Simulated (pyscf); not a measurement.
This saddle point was located with ωB97X-D3(BJ)/def2-SVP in PySCF.

```xyz
7

O     -0.9033    -0.7290     1.0114
Hf    -0.3665    -0.1425    -0.9943
O     -0.0665     1.3004     0.0828
F     -1.7456     0.1496    -2.3234
F      1.2668    -0.9300    -1.6710
H     -0.6065    -1.3124     1.7175
H     -0.5029     0.3321     1.0180
```
Charge 0, spin multiplicity 1.

Surface: singlet, charge 0. Lowest wavenumbers (cm⁻¹): 1057i, 88, 118, 163, 205.

**Question.** Which two sides does it connect, and which bonds change?

**Answer.** HO–Hf(OH)(F)–F (SMILES [OH][Hf]([OH])([F])[F]) <-> H₂O (SMILES O) + O=Hf(F)–F (SMILES [O]=[Hf]([F])[F]), an elimination read from left to right: Hf–O, H–O broken and H–O formed. At ωB97M-D3(BJ)/def2-TZVP it lies +54.8 kcal/mol from the left side and -32.7 kcal/mol from the right (each side as separated species at their lowest minima found). On the product side the descent ends in an adduct with a Hf–O contact, 39.5 kcal/mol under the separated species and 4.7 kcal/mol under the saddle at ωB97X-D3(BJ)/def2-TZVP. At ωB97M-D3(BJ) the saddle lies under the separated products, which points to a path from their complex (located at ωB97X-D3(BJ) alone), and parting the products costs more than the saddle. What is counted as broken (Hf–O) persists as a longer contact in the product adduct; parting that adduct is a step of its own. At the saddle there is also a short H–Hf contact that neither side keeps. This is the saddle that the search found; another between the same sides may lie lower. Elements past Kr carry the def2 core potentials, without spin-orbit coupling.
